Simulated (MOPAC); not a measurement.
# One shape, several levels: C3HFO (SMILES O=CC#CF)

Wanted: a comparison of 6 runs (AM1, MNDO, PM6, PM6-ORG, PM7, RM1) of C3HFO. 

The results are computed with MOPAC 23.2.5.

5 further runs of the same task are left out: 2 that didn't finish, 3 set aside as unsound or not needed.

**1. Starting point**

C3HFO: 6 atoms, total charge 0, spin state singlet. SMILES: `O=CC#CF`. The coordinates come from a GFN2-xTB relaxation.

Bond lengths: O1–C2 1.198 Å, C2–C3 1.433 Å, C3–C4 1.201 Å, C4–F5 1.276 Å, C2–H6 1.106 Å. Angles: O1–C2–C3 124.8°, C2–C3–C4 174.3°, C3–C4–F5 175.9°, O1–C2–H6 122.7°, C3–C2–H6 112.5°.

**2. Energy and forces at AM1 (run 1)**

calc.mop reads:

```
AM1 DISP GRADIENTS BONDS 1SCF AUX(PRECISION=6) THREADS=1
gradient of C3HFO

O 0.560230 1 -1.518670 1 1.269350 1
C -0.011080 1 -0.492310 1 1.031790 1
C -0.022030 1 0.162490 1 -0.242310 1
C 0.032730 1 0.620230 1 -1.351560 1
F 0.037860 1 1.173880 1 -2.500670 1
H -0.597700 1 0.054370 1 1.793400 1
```

The run is started by

```
$ mopac calc.mop
```

calc.out:

```text
MOPAC v23.2.5
AM1 CALCULATION RESULTS
[...]
           Empirical Formula: C3 H O F  =     6 atoms
      MOLECULAR POINT GROUP   :   Cs
[...]
     SCF FIELD WAS ACHIEVED
[...]
                              SUM =        -13.77130 KCAL/MOL = FINAL HEAT OF FORMATION
          TOTAL ENERGY            =      -1200.72379 EV
          ELECTRONIC ENERGY       =      -2800.80349 EV
          CORE-CORE REPULSION     =       1600.07970 EV
          COSMO AREA              =        100.89 SQUARE ANGSTROMS
          COSMO VOLUME            =         81.49 CUBIC ANGSTROMS
          GRADIENT NORM           =        127.90611          =       52.21745 PER ATOM
          IONIZATION POTENTIAL    =         11.291783 EV
          HOMO LUMO ENERGIES (EV) =        -11.292 -0.188
          NO. OF FILLED LEVELS    =         13
          MOLECULAR WEIGHT        =         72.0387         POINT GROUP:  Cs
[...]
                             CARTESIAN COORDINATES
   1    O        0.560230000    -1.518670000     1.269350000
   2    C       -0.011080000    -0.492310000     1.031790000
   3    C       -0.022030000     0.162490000    -0.242310000
   4    C        0.032730000     0.620230000    -1.351560000
   5    F        0.037860000     1.173880000    -2.500670000
   6    H       -0.597700000     0.054370000     1.793400000
           Empirical Formula: C3 H O F  =     6 atoms
      MOLECULAR POINT GROUP   :   Cs
[...]
              NET ATOMIC CHARGES AND DIPOLE CONTRIBUTIONS
  ATOM NO.   TYPE          CHARGE      No. of ELECS.   s-Pop       p-Pop
    1          O          -0.247257        6.2473     1.90298     4.34427
    2          C           0.323976        3.6760     1.20405     2.47197
    3          C          -0.273103        4.2731     1.23034     3.04276
    4          C           0.070562        3.9294     1.14651     2.78293
    5          F           0.022445        6.9776     1.89215     5.08540
    6          H           0.103377        0.8966     0.89662
 DIPOLE           X         Y         Z       TOTAL
 POINT-CHG.    -0.935     1.188     0.579     1.619
 HYBRID        -0.117     0.535    -0.701     0.890
 SUM           -1.053     1.723    -0.122     2.023
[...]
 * JOB ENDED NORMALLY *
[...]
```

It took 0.04 s on 1 thread of Intel Xeon Platinum 8259CL at 2.50GHz (Skylake/Cascade Lake), shared host.

**3. Energy and gradient at MNDO (run 2)**

c3hfo.mop reads:

```
MNDO 1SCF BONDS DISP GRADIENTS AUX(PRECISION=6) THREADS=1
C3HFO

O 0.560230 1 -1.518670 1 1.269350 1
C -0.011080 1 -0.492310 1 1.031790 1
C -0.022030 1 0.162490 1 -0.242310 1
C 0.032730 1 0.620230 1 -1.351560 1
F 0.037860 1 1.173880 1 -2.500670 1
H -0.597700 1 0.054370 1 1.793400 1
```

The run is started by

```
$ mopac c3hfo.mop
```

c3hfo.out:

```text
MOPAC v23.2.5
MNDO CALCULATION RESULTS
[...]
           Empirical Formula: C3 H O F  =     6 atoms
      MOLECULAR POINT GROUP   :   Cs
[...]
     SCF FIELD WAS ACHIEVED
[...]
                              SUM =        -20.23376 KCAL/MOL = FINAL HEAT OF FORMATION
          TOTAL ENERGY            =      -1196.73050 EV
          ELECTRONIC ENERGY       =      -2800.93207 EV
          CORE-CORE REPULSION     =       1604.20156 EV
          COSMO AREA              =        100.89 SQUARE ANGSTROMS
          COSMO VOLUME            =         81.49 CUBIC ANGSTROMS
          GRADIENT NORM           =         94.81111          =       38.70647 PER ATOM
          IONIZATION POTENTIAL    =         11.445909 EV
          HOMO LUMO ENERGIES (EV) =        -11.446 -0.201
          NO. OF FILLED LEVELS    =         13
          MOLECULAR WEIGHT        =         72.0387         POINT GROUP:  Cs
[...]
                             CARTESIAN COORDINATES
   1    O        0.560230000    -1.518670000     1.269350000
   2    C       -0.011080000    -0.492310000     1.031790000
   3    C       -0.022030000     0.162490000    -0.242310000
   4    C        0.032730000     0.620230000    -1.351560000
   5    F        0.037860000     1.173880000    -2.500670000
   6    H       -0.597700000     0.054370000     1.793400000
           Empirical Formula: C3 H O F  =     6 atoms
      MOLECULAR POINT GROUP   :   Cs
[...]
              NET ATOMIC CHARGES AND DIPOLE CONTRIBUTIONS
  ATOM NO.   TYPE          CHARGE      No. of ELECS.   s-Pop       p-Pop
    1          O          -0.268921        6.2689     1.87742     4.39150
    2          C           0.394570        3.6054     1.18170     2.42373
    3          C          -0.224953        4.2250     1.19813     3.02683
    4          C           0.145166        3.8548     1.11958     2.73525
    5          F          -0.067557        7.0676     1.85737     5.21019
    6          H           0.021694        0.9783     0.97831
 DIPOLE           X         Y         Z       TOTAL
 POINT-CHG.    -0.773     0.910     0.634     1.352
 HYBRID        -0.214     0.576    -0.471     0.774
 SUM           -0.987     1.486     0.163     1.792
[...]
 * JOB ENDED NORMALLY *
[...]
```

Run time: 0.04 s. Hardware: 1 thread of Intel Xeon Platinum 8259CL at 2.50GHz (Skylake/Cascade Lake), shared host.

Runs 3 to 5 aren't shown in full; the table further down has their settings and results.

**4. Energy and forces at RM1 (run 6)**

job.mop reads:

```
RM1 GRADIENTS 1SCF DISP BONDS AUX(PRECISION=6) T=10M THREADS=1
RM1 gradient

O      0.560230 1    -1.518670 1     1.269350 1
C     -0.011080 1    -0.492310 1     1.031790 1
C     -0.022030 1     0.162490 1    -0.242310 1
C      0.032730 1     0.620230 1    -1.351560 1
F      0.037860 1     1.173880 1    -2.500670 1
H     -0.597700 1     0.054370 1     1.793400 1
```

The run is started by

```
$ mopac job.mop
```

job.out:

```text
MOPAC v23.2.5
RM1 CALCULATION RESULTS
[...]
           Empirical Formula: C3 H O F  =     6 atoms
      MOLECULAR POINT GROUP   :   Cs
[...]
     SCF FIELD WAS ACHIEVED
[...]
                              SUM =        -12.86879 KCAL/MOL = FINAL HEAT OF FORMATION
          TOTAL ENERGY            =      -1190.64951 EV
          ELECTRONIC ENERGY       =      -2803.18631 EV
          CORE-CORE REPULSION     =       1612.53680 EV
          COSMO AREA              =        100.89 SQUARE ANGSTROMS
          COSMO VOLUME            =         81.49 CUBIC ANGSTROMS
          GRADIENT NORM           =        104.13258          =       42.51195 PER ATOM
          IONIZATION POTENTIAL    =         11.215262 EV
          HOMO LUMO ENERGIES (EV) =        -11.215 -0.016
          NO. OF FILLED LEVELS    =         13
          MOLECULAR WEIGHT        =         72.0387         POINT GROUP:  Cs
[...]
                             CARTESIAN COORDINATES
   1    O        0.560230000    -1.518670000     1.269350000
   2    C       -0.011080000    -0.492310000     1.031790000
   3    C       -0.022030000     0.162490000    -0.242310000
   4    C        0.032730000     0.620230000    -1.351560000
   5    F        0.037860000     1.173880000    -2.500670000
   6    H       -0.597700000     0.054370000     1.793400000
           Empirical Formula: C3 H O F  =     6 atoms
      MOLECULAR POINT GROUP   :   Cs
[...]
              NET ATOMIC CHARGES AND DIPOLE CONTRIBUTIONS
  ATOM NO.   TYPE          CHARGE      No. of ELECS.   s-Pop       p-Pop
    1          O          -0.274408        6.2744     1.90072     4.37369
    2          C           0.384026        3.6160     1.16217     2.45381
    3          C          -0.302669        4.3027     1.20761     3.09506
    4          C           0.168824        3.8312     1.11641     2.71477
    5          F          -0.049934        7.0499     1.89337     5.15656
    6          H           0.074161        0.9258     0.92584
 DIPOLE           X         Y         Z       TOTAL
 POINT-CHG.    -0.922     1.098     0.725     1.607
 HYBRID        -0.129     0.592    -0.780     0.987
 SUM           -1.051     1.690    -0.055     1.991
[...]
 * JOB ENDED NORMALLY *
[...]
```

Wall time 0.04 s (1 thread of Intel Xeon Platinum 8259CL at 2.50GHz (Skylake/Cascade Lake), shared host).

**5. The series**

```tsv
run	level	heat of formation (kcal/mol)	dipole moment (D)	HOMO energy (eV)	LUMO energy (eV)	wall time
1	AM1	-13.77	2.02	-11.29	-0.19	0.04 s
2	MNDO	-20.23	1.79	-11.45	-0.20	0.04 s
3	PM6	-3.06	2.68	-10.82	-0.67	0.04 s
4	PM6-ORG	-6.52	2.78	-11.17	-0.16	0.06 s
5	PM7	-2.01	2.42	-10.86	-0.59	0.04 s
6	RM1	-12.87	1.99	-11.21	-0.02	0.04 s
```

**6. Outcome**

| quantity | value |
| --- | --- |
| run 6: total energy | -43.75556 Eh |
| run 6: dipole moment | 1.99 D |
| run 6: HOMO energy | -11.21 eV |
| run 6: LUMO energy | -0.02 eV |
| run 6: HOMO–LUMO gap | 11.20 eV |
| run 6: heat of formation at this unrelaxed shape | -12.9 kcal/mol |
| run 6: largest force on an atom | 3.070 eV/Å |

**Reading.** The dipole moment (its size) runs from 1.79 D (MNDO) to 2.78 D (PM6-ORG). The HOMO–LUMO gap runs from 10.15 eV (PM6) to 11.24 eV (MNDO). Force-field and semi-empirical energies have zeros of their own, so their totals don't compare. All runs together took 0.26 s, the longest 0.06 s.
